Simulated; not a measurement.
System: fcc Ni. Method: r²SCAN (plane waves, PAW).

A relaxed, unreconstructed slab of the (110) face has 12 atoms, two equal faces of 8.558 Å² each and an energy of -70140.7378 eV. A bulk cell of 2 atoms with the same orientation and in-plane k mesh has -11690.5799 eV. Energies are extrapolated to zero smearing.

Numerical settings: plane-wave cutoff 500 eV, 16×22×1 k mesh (along the axes of the cell as run), Fermi–Dirac smearing 0.1 eV, spin-polarised with parallel moments, scalar-relativistic PAW data made under PBE.

Worked out: γ = (E_slab − N E_bulk per atom)/2A = [-70140.7378 − 12 × (-11690.5799/2)]/(2 × 8.558) = 0.1602 eV/Å². With 16.022 J/m² per eV/Å² this is 2.57 J/m², or 1.37 eV per surface cell and face.
